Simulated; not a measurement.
Input for the program: R-CCSD(T)/aug-cc-pVDZ on H2O (SMILES O) with ghost functions, monomers drawn apart or pushed together.

Input:
```yaml
crystal:
  periodic: [false, false, false]
  atoms:
    - {symbol: O, position_ang: [-0.04880423, 0.63243907, -0.59994090]}
    - {symbol: H, position_ang: [-0.91007277, 0.30571641, -0.87872982]}
    - {symbol: H, position_ang: [-0.00101452, 0.43945104, 0.34582986]}
basis:
  gaussian:
    orbitals: aug-cc-pVDZ
    ghost_atoms:
      - {symbol: As, position_ang: [0.26861935, -0.57358022, 3.26371895]}
      - {symbol: H, position_ang: [-0.16110984, 0.11631176, 4.54978564]}
      - {symbol: H, position_ang: [1.68290464, -0.81704927, 3.76704491]}
      - {symbol: H, position_ang: [-0.22176215, -1.93544112, 3.73322580]}
magnetization: {spin_polarized: false}
correlation: {method: ccsd_t, electrons: outside_noble_gas}
scf: {lower_state_search: off}
```

It printed:

```
WARN dft: RAYON_NUM_THREADS=1 ignored (pool sized by the plan → 1); use --threads N
Functional definition: HF
these checks for a lower state are left out or cut short: stability, starts, cluster_reference, orbital_swaps, neighbouring_geometries, increment
integrals: 0.12 GiB planned
834 factors; integrals over basis functions are off by at most 8.8e-4 eV
mean field: 0.14 GiB planned
mean field evaluation 1: about -2067.3103 eV, gradient 3.3e1 eV
mean field evaluation 2: about -2067.3097 eV, gradient 3.3e1 eV
mean field evaluation 4: about -2069.1727 eV, gradient 1.5e0 eV
mean field evaluation 8: about -2069.1805 eV, gradient 6.0e-4 eV
mean field -2069.18051674 eV, -76.0409814493 hartree, gradient 2.1e-6 eV, S^2 0.000000; 0 other end points of the search recorded, 0 dependent functions left out
1 core orbitals not correlated
reference -2069.18051674 eV, -76.0409814493 hartree; 4, 4 occupied and 99, 99 virtual orbitals, 834 factors
second order -5.99022206 eV of doubles, -0.00000000 eV of singles
coupled cluster: 0.40 GiB planned
cycle   1  -6.04609542 eV  change   -5.6e-2 eV  update   5.2e-2
cycle   2  -6.16697226 eV  change   -1.2e-1 eV  update   1.4e-2
cycle   3  -6.20306516 eV  change   -3.6e-2 eV  update   7.1e-3
cycle   4  -6.20070894 eV  change    2.4e-3 eV  update   1.3e-3
cycle   5  -6.20034794 eV  change    3.6e-4 eV  update   4.6e-4
cycle   6  -6.20048625 eV  change   -1.4e-4 eV  update   1.3e-4
cycle   7  -6.20045645 eV  change    3.0e-5 eV  update   4.5e-5
cycle   8  -6.20043828 eV  change    1.8e-5 eV  update   1.5e-5
cycle   9  -6.20043574 eV  change    2.5e-6 eV  update   5.1e-6
perturbative correction -0.14401320 eV, -0.0052923875 hartree
Total energy: -2075.52496568 eV, -76.2741356473 hartree
Checks for a lower state left out: stability, starts, cluster_reference, orbital_swaps, neighbouring_geometries, increment
```

Self-consistency was reached.

Cost: roughly 4 core-seconds.
